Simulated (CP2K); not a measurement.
**HOF (hypofluorous acid): a chain of runs**

We compute a structure relaxation (singlet HOF, GFN2-xTB), then energy and forces (doublet HOF+, GFN2-xTB), then a geometry optimisation (doublet HOF+, GFN2-xTB), then energy and gradient (singlet HOF, GFN2-xTB) of FHO. 

Program for the calculation: CP2K 2026.2.

2 further runs of the same task are left out: 2 set aside as unsound or not needed.

## Step 1: The structure to begin with

The species is HOF (3 atoms), meant as a singlet with charge 0. As SMILES, `OF`. Geometry: relaxed at GFN2-xTB. The run starts from this shape.

Bond lengths: O1–F2 1.386 Å, O1–H3 0.971 Å. Angles: F2–O1–H3 102.3°.

## Step 2: A structure relaxation at GFN2-xTB (run 1)

Input file run.inp:

```
&global
   project run
   run_type GEO_OPT
   print_level LOW
&end global

&force_eval
   method QS
   &dft
      &qs
         method XTB
         eps_default 1.0E-10
         &xtb
            gfn_type TBLITE
            &tblite
               method GFN2
            &end tblite
            check_atomic_charges F
         &end xtb
      &end qs
      &poisson
         periodic NONE
         poisson_solver ANALYTIC
      &end poisson
      &scf
         scf_guess ATOMIC
         eps_scf 1.0E-06
         max_scf 150
         added_mos 2
         &diagonalization
            algorithm STANDARD
         &end diagonalization
         &mixing
            method DIRECT_P_MIXING
            alpha 0.4
         &end mixing
         &smear ON
            method FERMI_DIRAC
            electronic_temperature [K] 300
         &end smear
      &end scf
      &print
         &moments
            periodic F
            reference COM
            max_moment 1
         &end moments
         &mulliken OFF
         &end mulliken
         &hirshfeld OFF
         &end hirshfeld
      &end print
   &end dft
   &subsys
      &cell
         abc 16.6 17.8 16.4
         periodic NONE
      &end cell
      &coord
         O      8.613215     8.604290     8.406390
         F      7.986785     9.821870     8.192770
         H      7.996355     7.978130     7.993610
      &end coord
   &end subsys
&end force_eval

&motion
   &geo_opt
      optimizer LBFGS
      max_iter 100
      max_force 4.5E-04
      rms_force 3.0E-04
   &end geo_opt
   &print
      &trajectory
         &each
            geo_opt 1
         &end each
      &end trajectory
      &forces ON
         &each
            geo_opt 1
         &end each
      &end forces
      &restart OFF
      &end restart
      &restart_history OFF
      &end restart_history
   &end print
&end motion
```

Command:

```sh
OMP_NUM_THREADS=1 cp2k.psmp -i run.inp -o run.out
```

What it wrote (excerpt; [...] marks lines left out):

```text
CP2K| version string:                                       CP2K version 2026.2
[...]
 GLOBAL| Method name                                                        CP2K
[...]
 GLOBAL| Run type                                                        GEO_OPT
[...]
                             - Atoms:                                          3
[...]
                             - Spherical basis functions:                      9
[...]
 Number of electrons:                                                         14
[...]
  *** SCF run converged in    10 steps ***
[...]
 ENERGY| Total FORCE_EVAL ( QS ) energy [hartree]             -9.191108385442165
[...]
 OPT| Step number                                                              1
[...]
 OPT| Total energy [hartree]                                       -9.1911086650
[...]
 ***                    GEOMETRY OPTIMIZATION COMPLETED                      ***
[...]
  *** SCF run converged in     1 steps ***
[...]
  Fermi energy:                                                -0.26579722739566
[...]
 TB_DIPOLE| Moment [Debye]         -0.72035117      -1.54754550      -0.57257089
 TB_DIPOLE| Derivative [a.u.]       0.00000000       0.00000000       0.00000000
 ENERGY| Total FORCE_EVAL ( QS ) energy [hartree]             -9.191108665008670
[...]
```

It took 0.55 s on 1 thread of Arm Neoverse N1, shared host; peak memory 0.14 GiB.

## Step 3: The doublet cation: energy and gradient at GFN2-xTB (run 2)

Input file job.inp:

```
&GLOBAL
    PROJECT_NAME job
    RUN_TYPE ENERGY_FORCE
    PRINT_LEVEL MEDIUM
&END
&FORCE_EVAL
    METHOD QS
    &DFT
        CHARGE 1
        MULTIPLICITY 2
        SPIN_POLARIZED T
        &QS
            METHOD XTB
            EPS_DEFAULT 1.0E-10
            &XTB
                GFN_TYPE TBLITE
                &TBLITE
                    METHOD GFN2
                &END
                CHECK_ATOMIC_CHARGES F
            &END
        &END
        &POISSON
            PERIODIC NONE
            POISSON_SOLVER ANALYTIC
        &END
        &SCF
            SCF_GUESS ATOMIC
            EPS_SCF 1.0E-06
            MAX_SCF 150
            ADDED_MOS 2
            &DIAGONALIZATION
                ALGORITHM STANDARD
            &END
            &MIXING
                METHOD DIRECT_P_MIXING
                ALPHA 0.4
            &END
            &SMEAR ON
                METHOD FERMI_DIRAC
                ELECTRONIC_TEMPERATURE [K] 300
            &END
        &END
        &PRINT
            &MOMENTS
                PERIODIC F
                REFERENCE COM
                MAX_MOMENT 1
            &END
            &MO ON
                ENERGIES T
                OCCUPATION_NUMBERS T
                NDIGITS 6
                &EACH
                    QS_SCF 0
                &END
                ADD_LAST NUMERIC
            &END
            &HIRSHFELD OFF
            &END
        &END
    &END
    &SUBSYS
        &CELL
            ABC [angstrom] 16.6 17.8 16.4
            PERIODIC NONE
        &END
        &COORD
            O      8.613102     8.604683     8.406377
            F      7.986898     9.821637     8.192813
            H      7.996320     7.978363     7.993623
        &END
    &END
    &PRINT
        &FORCES ON
        &END
    &END
&END
```

Command:

```sh
OMP_NUM_THREADS=1 cp2k.psmp -i job.inp -o job.out
```

What it wrote (excerpt; [...] marks lines left out):

```text
CP2K| version string:                                       CP2K version 2026.2
[...]
 GLOBAL| Method name                                                        CP2K
[...]
 GLOBAL| Run type                                                   ENERGY_FORCE
[...]
                             - Atoms:                                          3
[...]
                             - Spherical basis functions:                      9
[...]
 Number of electrons:                                                          7
[...]
  *** SCF run converged in    11 steps ***
[...]
  Fermi energy:                                                -0.88667874237138
[...]
 TB_DIPOLE| Moment [Debye]         -0.66224279      -2.77346710      -0.67619280
 TB_DIPOLE| Derivative [a.u.]       0.00000000       0.00000000       0.00000000
[...]
 ENERGY| Total FORCE_EVAL ( QS ) energy [hartree]             -8.514452290300808
 FORCES| Atomic forces [hartree/bohr]
 FORCES|   Atom     x               y               z               |f|
 FORCES|      1 -1.56715280E-02  8.12482628E-02  2.88598343E-04   8.27463611E-02
 FORCES|      2  3.27738133E-02 -5.12883658E-02  1.25530295E-02   6.21465836E-02
 FORCES|      3 -1.71022854E-02 -2.99598969E-02 -1.28416279E-02   3.68102023E-02
 FORCES| Sum     3.46944695E-18  6.59194921E-17 -2.94902991E-17
 FORCES| Total atomic force                                       7.22986462E-17
[...]
```

It took 0.46 s on 1 thread of Arm Neoverse N1, shared host; peak memory 0.14 GiB.

## Step 4: The doublet cation: a geometry optimisation at GFN2-xTB (run 3)

Input file gas.inp:

```
&GLOBAL
  PROJECT gas
  RUN_TYPE GEO_OPT
  PRINT_LEVEL LOW
&END

! ionic moves
&MOTION
  &GEO_OPT
    OPTIMIZER LBFGS
    MAX_ITER 100
    MAX_FORCE 4.5E-04
    RMS_FORCE 3.0E-04
  &END
  ! extra output
  &PRINT
    &TRAJECTORY
      &EACH
        GEO_OPT 1
      &END
    &END
    &FORCES ON
      &EACH
        GEO_OPT 1
      &END
    &END
    &RESTART OFF
    &END
    &RESTART_HISTORY OFF
    &END
  &END
&END

&FORCE_EVAL
  METHOD QS
  &DFT
    CHARGE 1
    MULTIPLICITY 2
    UNRESTRICTED_KOHN_SHAM T
    ! Quickstep
    &QS
      METHOD XTB
      EPS_DEFAULT 1.0E-10
      &XTB
        GFN_TYPE TBLITE
        &TBLITE
          METHOD GFN2
        &END
        CHECK_ATOMIC_CHARGES F
      &END
    &END
    &POISSON
      PERIODIC NONE
      POISSON_SOLVER ANALYTIC
    &END
    ! SCF settings
    &SCF
      SCF_GUESS ATOMIC
      EPS_SCF 1.0E-06
      MAX_SCF 150
      ADDED_MOS 2
      &DIAGONALIZATION
        ALGORITHM STANDARD
      &END
      &MIXING
        METHOD DIRECT_P_MIXING
        ALPHA 0.4
      &END
      &SMEAR ON
        METHOD FERMI_DIRAC
        ELECTRONIC_TEMPERATURE [K] 300
      &END
    &END
    &PRINT
      &MOMENTS
        PERIODIC F
        REFERENCE COM
        MAX_MOMENT 1
      &END
      &MULLIKEN OFF
      &END
      &HIRSHFELD OFF
      &END
    &END
  &END
  ! structure
  &SUBSYS
    &CELL
      ABC 16.6 17.8 16.4
      PERIODIC NONE
    &END
    &COORD
      O      8.613102     8.604683     8.406377
      F      7.986898     9.821637     8.192813
      H      7.996320     7.978363     7.993623
    &END
  &END
&END
```

Command:

```sh
OMP_NUM_THREADS=1 cp2k.psmp gas.inp > gas.out
```

What it wrote (excerpt; [...] marks lines left out):

```text
CP2K| version string:                                       CP2K version 2026.2
[...]
 GLOBAL| Method name                                                        CP2K
[...]
 GLOBAL| Run type                                                        GEO_OPT
[...]
                             - Atoms:                                          3
[...]
                             - Spherical basis functions:                      9
[...]
 Number of electrons:                                                          7
[...]
  *** SCF run converged in    11 steps ***
[...]
 ENERGY| Total FORCE_EVAL ( QS ) energy [hartree]             -8.514452290300808
[...]
 OPT| Step number                                                              1
[...]
 OPT| Total energy [hartree]                                       -8.5224289072
[...]
 OPT| Step number                                                              7
[...]
 OPT| Total energy [hartree]                                       -8.5255604972
[...]
 OPT| Step number                                                              8
[...]
 OPT| Total energy [hartree]                                       -8.5255621559
[...]
 ***                    GEOMETRY OPTIMIZATION COMPLETED                      ***
[...]
  *** SCF run converged in     2 steps ***
[...]
  Fermi energy:                                                -0.86372958558510
[...]
 TB_DIPOLE| Moment [Debye]         -0.69185880      -2.95408772      -0.71270885
 TB_DIPOLE| Derivative [a.u.]       0.00000000       0.00000000       0.00000000
 ENERGY| Total FORCE_EVAL ( QS ) energy [hartree]             -8.525562155854427
[...]
```

Wall time 0.83 s (1 thread of Arm Neoverse N1, shared host); peak memory 0.14 GiB.

The path in brief:

```csv
step,energy from the first frame kept (eV),largest force (eV/Å)
1,0.0000,2.5266
2,-0.0632,0.9933
3,-0.0738,0.4899
4,-0.0805,0.3353
5,-0.0837,0.2515
6,-0.0851,0.1136
7,-0.0852,0.0596
8,-0.0853,0.0007
9,-0.0853,0.0007
```

After the run. Bond lengths: O1–F2 1.267 Å, O1–H3 1.030 Å. Angles: F2–O1–H3 110.9°.

## Step 5: Energy and gradient at GFN2-xTB (run 4)

Input file mol.inp:

```
&FORCE_EVAL
    METHOD QS
    &DFT
        &QS
            METHOD XTB
            EPS_DEFAULT 1.0E-10
            &XTB
                GFN_TYPE TBLITE
                &TBLITE
                    METHOD GFN2
                &END TBLITE
                CHECK_ATOMIC_CHARGES F
            &END XTB
        &END QS
        &POISSON
            PERIODIC NONE
            POISSON_SOLVER ANALYTIC
        &END POISSON
        &SCF
            SCF_GUESS ATOMIC
            EPS_SCF 1.0E-06
            MAX_SCF 150
            ADDED_MOS 2
            &DIAGONALIZATION
                ALGORITHM STANDARD
            &END DIAGONALIZATION
            &MIXING
                METHOD DIRECT_P_MIXING
                ALPHA 0.4
            &END MIXING
            &SMEAR ON
                METHOD FERMI_DIRAC
                ELECTRONIC_TEMPERATURE [K] 300
            &END SMEAR
        &END SCF
        &PRINT
            &MOMENTS
                PERIODIC F
                REFERENCE COM
                MAX_MOMENT 1
            &END MOMENTS
            &MO ON
                ENERGIES T
                OCCUPATION_NUMBERS T
                NDIGITS 6
                &EACH
                    QS_SCF 0
                &END EACH
                ADD_LAST NUMERIC
            &END MO
            &HIRSHFELD OFF
            &END HIRSHFELD
        &END PRINT
    &END DFT
    &SUBSYS
        &CELL
            ABC 16.6 17.9 16.4
            PERIODIC NONE
        &END CELL
        &COORD
            O      8.587534     8.761900     8.401803
            F      8.042608     9.891268     8.223763
            H      8.012465     8.008732     7.998197
        &END COORD
    &END SUBSYS
    &PRINT
        &FORCES ON
        &END FORCES
    &END PRINT
&END FORCE_EVAL
&GLOBAL
    PROJECT mol
    RUN_TYPE ENERGY_FORCE
    PRINT_LEVEL MEDIUM
&END GLOBAL
```

Command:

```sh
OMP_NUM_THREADS=1 cp2k.psmp -i mol.inp > mol.out 2>&1
```

What it wrote (excerpt; [...] marks lines left out):

```text
CP2K| version string:                                       CP2K version 2026.2
[...]
 GLOBAL| Method name                                                        CP2K
[...]
 GLOBAL| Run type                                                   ENERGY_FORCE
[...]
                             - Atoms:                                          3
[...]
                             - Spherical basis functions:                      9
[...]
 Number of electrons:                                                         14
[...]
  *** SCF run converged in    10 steps ***
[...]
  Fermi energy:                                                -0.13189952135900
[...]
 TB_DIPOLE| Moment [Debye]         -0.66573980      -1.62803906      -0.55110228
 TB_DIPOLE| Derivative [a.u.]       0.00000000       0.00000000       0.00000000
[...]
 ENERGY| Total FORCE_EVAL ( QS ) energy [hartree]             -9.178589614925110
 FORCES| Atomic forces [hartree/bohr]
 FORCES|   Atom     x               y               z               |f|
 FORCES|      1  3.33378510E-02 -1.08832312E-01  6.48485695E-03   1.14008499E-01
 FORCES|      2 -4.53620515E-02  7.62829298E-02 -1.67873153E-02   9.03250522E-02
 FORCES|      3  1.20242004E-02  3.25493826E-02  1.03024584E-02   3.61964688E-02
 FORCES| Sum     5.03069808E-17 -1.38777878E-17  3.46944695E-18
 FORCES| Total atomic force                                       5.23012655E-17
[...]
```

Wall time 0.45 s (1 thread of Arm Neoverse N1, shared host); peak memory 0.14 GiB.

## Step 6: Summary of results

| quantity | value |
| --- | --- |
| run 1, GFN2-xTB: total energy at the end | -9.19111 Eh |
| run 1, GFN2-xTB: dipole moment (from atomic charges alone) | 1.80 D |
| doublet cation, run 2: total energy | -8.51445 Eh |
| doublet cation, run 2: HOMO energy (highest over α and β) | -24.54 eV |
| doublet cation, run 2: LUMO energy (lowest over α and β) | -23.72 eV |
| doublet cation, run 2: largest force on an atom | 4.255 eV/Å |
| doublet cation, run 3: total energy at the end | -8.52556 Eh |
| run 4, GFN2-xTB: total energy | -9.17859 Eh |
| run 4, GFN2-xTB: dipole moment (from atomic charges alone) | 1.84 D |
| run 4, GFN2-xTB: HOMO energy | -12.50 eV |
| run 4, GFN2-xTB: LUMO energy | -2.68 eV |
| run 4, GFN2-xTB: HOMO–LUMO gap | 9.82 eV |
| run 4, GFN2-xTB: largest force on an atom | 5.863 eV/Å |
| adiabatic ionisation energy (to the doublet cation, no zero-point term) | 18.110 eV |

No empirical shift is applied, and without it xTB methods put this difference several eV too high. The largest force (run 4, GFN2-xTB) is 5.86 eV/Å: the shape isn't a stationary point for this species at this level. The adiabatic ionisation energy (to the doublet cation, no zero-point term) is 18.11 eV (418 kcal/mol). The dipole (run 1, GFN2-xTB) comes from point charges on the atoms alone, without atomic dipoles, so it is partial. The optimisation (run 1, GFN2-xTB) took 1 steps and changed the energy by -0.000 eV. The optimisation (doublet cation, run 3) took 8 steps and changed the energy by -0.302 eV.
